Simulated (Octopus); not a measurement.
# A workflow on SiH2O (oxosilane), part 3 of 3

Octopus 16.4.

## Step 4: Energy and forces at PZ81 LDA (scalar, in the pseudopotentials, standard potentials, box margin 4 angstrom, extra states 0, grid spacing 0.117 angstrom, mix field default) (run 8)

Command:

```bash
$ OMP_NUM_THREADS=1 octopus > gs.log
```

The program printed:

```text
Version                : 16.4
************************** Calculation Mode **************************
Input: [CalculationMode = gs]
Input: [SpinComponents = unpolarized]
******************************* Space ********************************
Octopus will run in 3 dimension(s).
Octopus will treat the system as periodic in 0 dimension(s).
Input: [AllElectronType = no]
Input: [PseudopotentialSet = standard]
Reading Coordinates from Coordinates block
****************************** Species *******************************
  Species 'O'
    type             : pseudopotential
    file format      : PSF
    valence charge   : 6.0
    atomic number    :   8
    form on file     : semilocal
    orbital origin   : calculated
    lmax             : 1
    llocal           : 0
    projectors per l : 1
    total projectors : 1
    application form : kleinman-bylander
    orbitals         :  9
    bound orbitals   :  4
  Species 'Si'
    type             : pseudopotential
    file format      : PSF
    valence charge   : 4.0
    atomic number    :  14
    form on file     : semilocal
    orbital origin   : calculated
    lmax             : 2
    llocal           : 0
    projectors per l : 1
    total projectors : 2
    application form : kleinman-bylander
    orbitals         : 16
    bound orbitals   :  4
  Species 'H'
    type             : pseudopotential
    file format      : PSF
    valence charge   : 1.0
    atomic number    :   1
    form on file     : semilocal
    orbital origin   : calculated
    lmax             : 0
    llocal           : 0
    projectors per l : 1
    total projectors : 0
    application form : local
    orbitals         : 16
    bound orbitals   :  1
***************************** Symmetries *****************************
Symmetry elements : (sigma)
Symmetry group    : Cs
Input: [CurvMethod = curv_affine]
Input: [DerivativesStencil = stencil_star]
Input: [SmearingFunction = semiconducting]
Input: [SymmetrizeDensity = no]
******************************* States *******************************
Total electronic charge  =       12.000
Number of states         =        6
States block-size        =        4
************************** Parallelization ***************************
Info: Octopus will run in *serial*
******************************** Grid ********************************
Simulation Box:
  Type = minimum
  Radius  [A] =   4.000
Main mesh:
  Spacing [A] = ( 0.117, 0.117, 0.117)    volume/point [A^3] =      0.00160
  # inner mesh =     299270
  # total mesh =     382439
  Grid Cutoff [eV] =  2746.951029    Grid Cutoff [Ry] =   201.897194
Input: [StatesPack = yes]
Input: [StatesOrthogonalization = cholesky_serial]
Info: the XCFunctional has been selected to match the pseudopotentials
      used in the calculation.
**************************** Theory Level ****************************
Input: [TheoryLevel = kohn_sham]
Exchange-correlation:
  Exchange
    Slater exchange (LDA)
  Correlation
    Perdew & Zunger (Modified) (LDA)
****************************** Hartree *******************************
Input: [DressedOrbitals = no]
The chosen Poisson solver is 'interpolating scaling functions'
Input: [FilterPotentials = filter_TS]
Info: Pseudopotential for O
  Radii for localized parts:
    local part     =  1.2 A
    non-local part =  0.8 A
    orbitals       =  3.8 A
Info: Pseudopotential for Si
  Radii for localized parts:
    local part     =  1.2 A
    non-local part =  1.1 A
    orbitals       =  5.7 A
Info: Pseudopotential for H
  Radii for localized parts:
    local part     =  1.0 A
    non-local part =  0.0 A
    orbitals       =  4.6 A
Input: [RelativisticCorrection = non_relativistic]
Input: [DFTULevel = dft_u_none]
Input: [MagneticConstrain = 0]
****************** Approximate memory requirements *******************
Mesh
  global  :       2.9 MiB
  local   :      11.7 MiB
  total   :      14.6 MiB
States
  real    :      17.5 MiB (par_kpoints + par_states + par_domains)
  complex :      35.0 MiB (par_kpoints + par_states + par_domains)
Info: Generating external potential
      done.
Input: [InteractionTiming = timing_exact]
Info: Octopus initialization completed.
Info: Starting calculation mode.
Info: Allocating ground state wave-functions
      Block       1 contains       4 states:       1 -       4
      Block       2 contains       2 states:       5 -       6
Info: Ground-state allocation done.
**************************** Eigensolver *****************************
Input: [Eigensolver = cg]
Input: [Preconditioner = pre_filter]
Input: [PreconditionerFilterFactor = 0.5000]
Input: [SubspaceDiagonalization = standard]
Input: [MixField = potential] (what to mix during SCF cycles)
Input: [MixingScheme = broyden]
Info: Mixing uses    4 steps and restarts after   20 steps.
Input: [LCAOStart = lcao_states]
Input: [LCAOScaleFactor = 1.000]
Input: [LCAOMaximumOrbitalRadius = 10.58 A]
Info: Double-precision storage for     4 extra orbitals will be allocated.
Info: Unnormalized total charge =     11.997337
Info: Renormalized total charge =     12.000000
Info: Setting up Hamiltonian.
Info: Performing initial LCAO calculation with     10 orbitals.
Info: Getting Hamiltonian matrix elements.
Eigenvalues [eV]
 #st  Spin   Eigenvalue      Occupation
   1   --   -28.173644       2.000000
   2   --   -14.829753       2.000000
   3   --   -12.499438       2.000000
   4   --   -12.465014       2.000000
   5   --   -12.256521       2.000000
   6   --    -9.917322       2.000000
Info: Ground-state restart information will be written to 'restart/gs'.
Info: SCF using real wavefunctions.
Info: Starting SCF iteration.
*********************** SCF CYCLE ITER #    1 ************************
 etot  = -6.81468192E+02 abs_ev   =  5.90E+00 rel_ev   =  3.17E-02
 ediff =        2.50E+01 abs_dens =  3.23E+00 rel_dens =  2.69E-01
Converged eigenvectors: 0
#  State  Eigenvalue [eV]  Occupation    Error
      1      -28.467921    2.000000   ( 7.0E-02)
      2      -15.305955    2.000000   ( 8.8E-02)
      3      -13.153118    2.000000   ( 8.2E-02)
      4      -12.862851    2.000000   ( 5.8E-02)
      5      -12.579619    2.000000   ( 5.3E-02)
      6      -10.723026    2.000000   ( 7.8E-02)
                                                                     ^
*********************** SCF CYCLE ITER #    2 ************************
 etot  = -5.98650749E+02 abs_ev   =  3.26E+01 rel_ev   =  2.12E-01
 ediff =        3.04E+00 abs_dens =  1.42E+00 rel_dens =  1.19E-01
Converged eigenvectors: 0
#  State  Eigenvalue [eV]  Occupation    Error
      1      -24.187183    2.000000   ( 2.8E-02)
      2      -14.572480    2.000000   ( 7.1E-02)
      3      -11.385196    2.000000   ( 1.2E-01)
      4       -9.734067    2.000000   ( 3.7E-02)
      5       -8.862831    2.000000   ( 4.8E-02)
      6       -8.075126    2.000000   ( 8.4E-02)
                                                                     ^
[eigenvalue tables of the cycles between left out]
*********************** SCF CYCLE ITER #    3 ************************
 etot  = -5.74403813E+02 abs_ev   =  8.97E+00 rel_ev   =  6.20E-02
 ediff =        8.91E-01 abs_dens =  3.95E-01 rel_dens =  3.29E-02
*********************** SCF CYCLE ITER #    4 ************************
 etot  = -5.87517507E+02 abs_ev   =  6.70E-01 rel_ev   =  4.61E-03
 ediff =        4.82E-01 abs_dens =  4.43E-01 rel_dens =  3.69E-02
*********************** SCF CYCLE ITER #    5 ************************
 etot  = -5.73263052E+02 abs_ev   =  7.51E+00 rel_ev   =  5.45E-02
 ediff =        5.24E-01 abs_dens =  1.99E-01 rel_dens =  1.65E-02
*********************** SCF CYCLE ITER #    6 ************************
 etot  = -5.71033432E+02 abs_ev   =  7.15E-01 rel_ev   =  5.16E-03
 ediff =        8.19E-02 abs_dens =  8.94E-02 rel_dens =  7.45E-03
*********************** SCF CYCLE ITER #    7 ************************
 etot  = -5.72497935E+02 abs_ev   =  8.22E-01 rel_ev   =  5.90E-03
 ediff =        5.38E-02 abs_dens =  1.83E-02 rel_dens =  1.53E-03
*********************** SCF CYCLE ITER #    8 ************************
 etot  = -5.72291888E+02 abs_ev   =  2.38E-01 rel_ev   =  1.71E-03
 ediff =        7.57E-03 abs_dens =  6.42E-03 rel_dens =  5.35E-04
*********************** SCF CYCLE ITER #    9 ************************
 etot  = -5.72610596E+02 abs_ev   =  8.16E-02 rel_ev   =  5.86E-04
 ediff =        1.17E-02 abs_dens =  7.44E-03 rel_dens =  6.20E-04
*********************** SCF CYCLE ITER #   10 ************************
 etot  = -5.72605368E+02 abs_ev   =  9.83E-03 rel_ev   =  7.06E-05
 ediff =        1.92E-04 abs_dens =  1.71E-03 rel_dens =  1.43E-04
*********************** SCF CYCLE ITER #   11 ************************
 etot  = -5.72459890E+02 abs_ev   =  4.70E-02 rel_ev   =  3.38E-04
 ediff =        5.35E-03 abs_dens =  2.48E-03 rel_dens =  2.06E-04
*********************** SCF CYCLE ITER #   12 ************************
 etot  = -5.72477594E+02 abs_ev   =  1.32E-02 rel_ev   =  9.51E-05
 ediff =        6.51E-04 abs_dens =  3.89E-04 rel_dens =  3.24E-05
*********************** SCF CYCLE ITER #   13 ************************
 etot  = -5.72503448E+02 abs_ev   =  8.35E-03 rel_ev   =  6.00E-05
 ediff =        9.50E-04 abs_dens =  4.45E-04 rel_dens =  3.71E-05
*********************** SCF CYCLE ITER #   14 ************************
 etot  = -5.72499524E+02 abs_ev   =  2.67E-03 rel_ev   =  1.92E-05
 ediff =        1.44E-04 abs_dens =  9.12E-05 rel_dens =  7.60E-06
*********************** SCF CYCLE ITER #   15 ************************
 etot  = -5.72493632E+02 abs_ev   =  1.65E-03 rel_ev   =  1.18E-05
 ediff =        2.17E-04 abs_dens =  1.11E-04 rel_dens =  9.28E-06
*********************** SCF CYCLE ITER #   16 ************************
 etot  = -5.72495727E+02 abs_ev   =  8.66E-04 rel_ev   =  6.22E-06
 ediff =        7.70E-05 abs_dens =  3.85E-05 rel_dens =  3.21E-06
*********************** SCF CYCLE ITER #   17 ************************
 etot  = -5.72496810E+02 abs_ev   =  1.69E-04 rel_ev   =  1.21E-06
 ediff =        3.98E-05 abs_dens =  2.30E-05 rel_dens =  1.91E-06
*********************** SCF CYCLE ITER #   18 ************************
 etot  = -5.72496244E+02 abs_ev   =  2.01E-04 rel_ev   =  1.45E-06
 ediff =        2.08E-05 abs_dens =  9.12E-06 rel_dens =  7.60E-07
Converged eigenvectors: 0
#  State  Eigenvalue [eV]  Occupation    Error
      1      -22.987558    2.000000   ( 1.5E-06)
      2      -13.097234    2.000000   ( 2.0E-07)
      3       -9.773780    2.000000   ( 4.3E-07)
      4       -8.664546    2.000000   ( 6.6E-07)
      5       -8.108104    2.000000   ( 3.1E-07)
      6       -6.965814    2.000000   ( 3.8E-07)
                                                                     ^
*********************** SCF CYCLE ITER #   19 ************************
 etot  = -5.72495687E+02 abs_ev   =  1.43E-04 rel_ev   =  1.03E-06
 ediff =        2.05E-05 abs_dens =  9.76E-06 rel_dens =  8.13E-07
Converged eigenvectors: 0
#  State  Eigenvalue [eV]  Occupation    Error
      1      -22.987536    2.000000   ( 1.1E-06)
      2      -13.097234    2.000000   ( 1.7E-07)
      3       -9.773779    2.000000   ( 2.7E-07)
      4       -8.664528    2.000000   ( 5.1E-07)
      5       -8.108088    2.000000   ( 3.3E-07)
      6       -6.965798    2.000000   ( 3.5E-07)
                                                                     ^
Info: SCF converged in   19 iterations
** Warning:
**   Some of the states are not fully converged!
Info: Number of matrix-vector products:       2048
Octopus emitted 1 warning.
```

It took 37 s on 1 thread of Intel Xeon Platinum 8488C (Sapphire Rapids), shared host; peak memory 0.25 GiB.

## Step 5: All runs side by side

```tsv
run	level	grid spacing	box margin	energy (Eh)	dipole moment (D)	HOMO energy (eV)	wall time
1	PZ81 LDA (scalar, in the pseudopotentials, standard potentials, box margin 7 angstrom, extra states 0, grid spacing 0.19 angstrom, mix field default)	0.19	7	-21.109945	3.68	-6.99	34 s
2	PZ81 LDA (scalar, in the pseudopotentials, standard potentials, box margin 7 angstrom, extra states 0, frequencies ev (0) eV, grid spacing 0.19 angstrom)	0.19	7	–	–	–	71 s
4	PZ81 LDA (scalar, in the pseudopotentials, standard potentials, box margin 4 angstrom, extra states 0, grid spacing 0.195 angstrom, mix field default)	0.195	4	-21.120384	3.69	-6.98	5.7 s
5	PZ81 LDA (scalar, in the pseudopotentials, standard potentials, box margin 4 angstrom, extra states 0, grid spacing 0.172 angstrom, mix field default)	0.172	4	-21.063993	3.62	-6.98	8.4 s
6	PZ81 LDA (scalar, in the pseudopotentials, standard potentials, box margin 4 angstrom, extra states 0, grid spacing 0.15 angstrom, mix field default)	0.15	4	-21.040108	3.60	-6.97	14 s
7	PZ81 LDA (scalar, in the pseudopotentials, standard potentials, box margin 4 angstrom, extra states 0, grid spacing 0.132 angstrom, mix field default)	0.132	4	-21.040775	3.60	-6.97	23 s
8	PZ81 LDA (scalar, in the pseudopotentials, standard potentials, box margin 4 angstrom, extra states 0, grid spacing 0.117 angstrom, mix field default)	0.117	4	-21.038842	3.59	-6.97	37 s
```

Convergence of the total energy of singlet SiH2O with the grid spacing, against the last point:

```tsv
grid spacing	from the last (mEh)	wall time
0.195 Å	-81.542	5.7 s
0.172 Å	-25.152	8.4 s
0.15 Å	-1.267	14 s
0.132 Å	-1.933	23 s
0.117 Å	+0.000	37 s
```

Convergence of the dipole moment of singlet SiH2O with the grid spacing, against the last point:

```tsv
grid spacing	from the last (D)	wall time
0.195 Å	+0.0933	5.7 s
0.172 Å	+0.0280	8.4 s
0.15 Å	+0.0012	14 s
0.132 Å	+0.0022	23 s
0.117 Å	+0.0000	37 s
```

## Step 6: What came out

The summary covers parts 1 to 3.

| quantity | value |
| --- | --- |
| run 8, PZ81 LDA: total energy | -21.03884 Eh |
| run 8, PZ81 LDA: dipole moment | 3.59 D |
| run 8, PZ81 LDA: HOMO energy | -6.97 eV |
| run 8, PZ81 LDA: largest force on an atom | 0.340 eV/Å |

In words: For the total energy of singlet SiH2O to stay within 10 mEh of the last point, 0.15 Å is the first point of the series from which all later ones do (14 s against 37 s). For the total energy of singlet SiH2O to stay within 2 mEh of the last point, 0.15 Å is the first point of the series from which all later ones do (14 s against 37 s). For the dipole moment of singlet SiH2O to stay within 0.05 D of the last point, 0.172 Å is the first point of the series from which all later ones do (8.4 s against 37 s). For the dipole moment of singlet SiH2O to stay within 0.01 D of the last point, 0.15 Å is the first point of the series from which all later ones do (14 s against 37 s). Over the runs the total energy spans 2.219 eV. All runs together took 3.2 min, the longest 71 s.
